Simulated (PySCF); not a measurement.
Level of theory: PBE-D3(BJ)/def2-TZVP // B3LYP-D3(BJ)/def2-TZVP in PySCF. All species are isolated molecules in the gas phase. One relaxed conformer stands for a flexible species; it need not be the lowest. Delta-SCF ions had no search for a lower state. 

Reference species (SMILES): `C(C=C)=C` (C–C–C–C torsion 180°) (neutral, multiplicity 1).

```yaml
HOMO–LUMO gap: 4.02 eV
vertical ionisation energy (Delta-SCF): 8.91 eV
LUMO: -1.82 eV
HOMO: -5.84 eV
```

Changed species: `C1(CC1)=C`.

Question: Predict the effect on the HOMO–LUMO gap, vertical ionisation energy (Delta-SCF), LUMO and HOMO.

Answer: the HOMO–LUMO gap rises by 1.40 eV, to 5.42 eV; the vertical ionisation energy (Delta-SCF) rises by 0.78 eV, to 9.69 eV; the LUMO increases by 0.95 eV, to -0.87 eV; the HOMO falls by 0.45 eV, to -6.29 eV.
